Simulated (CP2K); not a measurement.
# PM3 run of AlSiH4Cl (SMILES [SiH3][AlH][Cl])

Aim: the vertical ionisation energy of AlSiH4Cl at PM3, from 2 runs. 

The calculation is run with CP2K 2026.2.

1 further run of the same task is left out (it didn't finish).

## (1) The system as given

AlSiH4Cl has 7 atoms, charge 0, and is taken as a singlet. As SMILES, `[SiH3][AlH][Cl]`. Geometry: relaxed at PBE0-D4/def2-TZVP.

Bond lengths: Si1–Al2 2.446 Å, Al2–Cl3 2.104 Å, Si1–H4 1.490 Å, Si1–H5 1.490 Å, Si1–H6 1.489 Å, Al2–H7 1.581 Å. Angles: Si1–Al2–Cl3 116.2°, Si1–Al2–H7 127.5°, Cl3–Al2–H7 116.3°, Al2–Si1–H4 110.2°, Al2–Si1–H5 110.2°, Al2–Si1–H6 112.2°, H4–Si1–H5 107.8°, H4–Si1–H6 108.2°, H5–Si1–H6 108.1°.

## (2) A single-point energy at PM3

run.inp reads:

```
&GLOBAL
  PROJECT_NAME run
  RUN_TYPE ENERGY
  PRINT_LEVEL MEDIUM
&END GLOBAL
&FORCE_EVAL
  METHOD Quickstep
  &DFT
    &QS
      METHOD PM3
      EPS_DEFAULT 1.0E-10
      &SE
        &COULOMB
          CUTOFF [angstrom] 50
          RC_RANGE [angstrom] 0
        &END COULOMB
        &EXCHANGE
          CUTOFF [angstrom] 50
          RC_RANGE [angstrom] 0
        &END EXCHANGE
      &END SE
    &END QS
    &POISSON
      PERIODIC NONE
      POISSON_SOLVER ANALYTIC
    &END POISSON
    &SCF
      SCF_GUESS ATOMIC
      EPS_SCF 1.0E-07
      MAX_SCF 100
      &DIAGONALIZATION
        ALGORITHM STANDARD
      &END DIAGONALIZATION
      &MIXING
        METHOD DIRECT_P_MIXING
        ALPHA 0.4
      &END MIXING
    &END SCF
    &PRINT
      &MOMENTS
        PERIODIC F
        REFERENCE COM
        MAX_MOMENT 1
      &END MOMENTS
      &MO ON
        ENERGIES T
        OCCUPATION_NUMBERS T
        NDIGITS 6
        &EACH
          QS_SCF 0
        &END EACH
        ADD_LAST NUMERIC
      &END MO
      &HIRSHFELD OFF
      &END HIRSHFELD
    &END PRINT
  &END DFT
  &SUBSYS
    &CELL
      ABC 13.9 13.9 13.5
      PERIODIC NONE
    &END CELL
    &COORD
      Si    -0.861200     0.582500    -0.311200
      Al     1.094800    -0.612400     0.543100
      Cl     1.783400    -2.223100    -0.622900
      H     -2.012700    -0.351800    -0.455300
      H     -0.567600     1.154700    -1.655100
      H     -1.276600     1.696100     0.586300
      H      1.901100    -0.314000     1.869500
    &END COORD
    &TOPOLOGY
      &CENTER_COORDINATES
      &END CENTER_COORDINATES
    &END TOPOLOGY
  &END SUBSYS
&END FORCE_EVAL
```

On the command line:

```
$ OMP_NUM_THREADS=1 cp2k.psmp -i run.inp > run.out 2>&1
```

The log of the run:

```text
CP2K| version string:                                       CP2K version 2026.2
[...]
 GLOBAL| Method name                                                        CP2K
[...]
 GLOBAL| Run type                                                         ENERGY
[...]
                             - Atoms:                                          7
[...]
                             - Spherical basis functions:                     16
[...]
 Number of electrons:                                                         18
[...]
     1 P_Mix/Diag. 0.40E+00    0.0     0.80069423       -15.7122322716 -1.57E+01
[...]
    24 DIIS/Diag.  0.46E-07    0.0     0.00000008       -18.3592146437 -3.20E-14
  *** SCF run converged in    24 steps ***
  Core-core repulsion energy [eV]:                            523.16139133057140
  Core Hamiltonian energy [eV]:                              -722.61505548592822
  Two-electron integral energy [eV]:                         -600.25194564098047
  Electronic energy [eV]:                                   -1022.74102830641846
  Total energy [eV]:                                         -499.57963697584717
  Atomic reference energy [eV]:                               500.58300706158059
  Heat of formation [kcal/mol]:                                23.13826568839363
[...]
 SE_DIPOLE| Moment [Debye]          0.61115496      -1.14095276      -0.67688866
 SE_DIPOLE| Derivative [a.u.]       0.00000000       0.00000000       0.00000000
 ENERGY| Total FORCE_EVAL ( QS ) energy [hartree]            -18.359214643744725
[...]
```

Wall time 0.2 s (1 thread of Arm Neoverse V2, shared host).

## (3) The doublet cation, same level

calc.inp reads:

```
&GLOBAL
   PROJECT calc
   RUN_TYPE ENERGY
   PRINT_LEVEL MEDIUM
&END GLOBAL
&FORCE_EVAL
   METHOD QUICKSTEP
   &DFT
      CHARGE 1
      MULTIPLICITY 2
      UKS T
      ! Quickstep
      &QS
         METHOD PM3
         EPS_DEFAULT 1.0E-10
         &SE
            &COULOMB
               CUTOFF [angstrom] 50
               RC_RANGE [angstrom] 0
            &END COULOMB
            &EXCHANGE
               CUTOFF [angstrom] 50
               RC_RANGE [angstrom] 0
            &END EXCHANGE
         &END SE
      &END QS
      ! isolated system
      &POISSON
         PERIODIC NONE
         POISSON_SOLVER ANALYTIC
      &END POISSON
      &SCF
         SCF_GUESS ATOMIC
         EPS_SCF 1.0E-07
         MAX_SCF 40
         &OT ON
            MINIMIZER CG
            PRECONDITIONER FULL_SINGLE_INVERSE
         &END OT
         &OUTER_SCF
            EPS_SCF 1.0E-07
            MAX_SCF 10
         &END OUTER_SCF
      &END SCF
      ! extra output
      &PRINT
         &MOMENTS
            PERIODIC F
            REFERENCE COM
            MAX_MOMENT 1
         &END MOMENTS
         &MO_CUBES
            NLUMO 3
            NHOMO -1
            WRITE_CUBE F
         &END MO_CUBES
         &HIRSHFELD OFF
         &END HIRSHFELD
      &END PRINT
   &END DFT
   ! atoms, cell and kinds
   &SUBSYS
      ! box in angstrom
      &CELL
         ABC [angstrom] 13.9 13.9 13.5
         PERIODIC NONE
      &END CELL
      &COORD
         Si    -0.861200     0.582500    -0.311200
         Al     1.094800    -0.612400     0.543100
         Cl     1.783400    -2.223100    -0.622900
         H     -2.012700    -0.351800    -0.455300
         H     -0.567600     1.154700    -1.655100
         H     -1.276600     1.696100     0.586300
         H      1.901100    -0.314000     1.869500
      &END COORD
      &TOPOLOGY
         &CENTER_COORDINATES
         &END CENTER_COORDINATES
      &END TOPOLOGY
   &END SUBSYS
&END FORCE_EVAL
```

On the command line:

```
$ OMP_NUM_THREADS=1 cp2k.psmp -i calc.inp -o calc.out
```

The log of the run:

```text
CP2K| version string:                                       CP2K version 2026.2
[...]
 GLOBAL| Method name                                                        CP2K
[...]
 GLOBAL| Run type                                                         ENERGY
[...]
                             - Atoms:                                          7
[...]
                             - Spherical basis functions:                     16
[...]
 Number of electrons:                                                          9
[...]
     1 OT CG       0.80E-01    0.0     0.20616237       -16.0406702291 -1.60E+01
[...]
     8 OT CG       0.24E+00    0.0     0.00000007       -18.0305965242 -6.50E-13
  *** SCF run converged in     8 steps ***
  Core-core repulsion energy [eV]:                            523.16139133057140
  Core Hamiltonian energy [eV]:                              -700.97620632556402
  Two-electron integral energy [eV]:                         -625.64533637396789
  Electronic energy [eV]:                                   -1013.79887451254785
  Total energy [eV]:                                         -490.63748318197656
  Atomic reference energy [eV]:                               500.58300706158059
  Heat of formation [kcal/mol]:                               229.34924731020058
[...]
 SE_DIPOLE| Moment [Debye]          5.02092366      -6.41398346      -1.93255564
 SE_DIPOLE| Derivative [a.u.]       0.00000000       0.00000000       0.00000000
 *** WARNING in qs_scf_post_se.F:140 :: Printing of MO cube files not ***
 *** implemented for Semi-Empirical method.                           ***
 ENERGY| Total FORCE_EVAL ( QS ) energy [hartree]            -18.030596524173564
[...]
```

It took 1.4 s on 1 thread of Arm Neoverse V2, shared host.

## (4) Results

At PM3:

```
                                          quantity           value
                    singlet AlSiH4Cl: total energy    -18.35921 Eh
                   singlet AlSiH4Cl: dipole moment          1.46 D
                     singlet AlSiH4Cl: HOMO energy        -9.45 eV
               singlet AlSiH4Cl: heat of formation   23.1 kcal/mol
                      doublet cation: total energy    -18.03060 Eh
                 doublet cation: heat of formation  229.3 kcal/mol
vertical ionisation energy (to the doublet cation)        8.942 eV
```

In words: The vertical ionisation energy comes to 8.94 eV (863 kJ/mol).
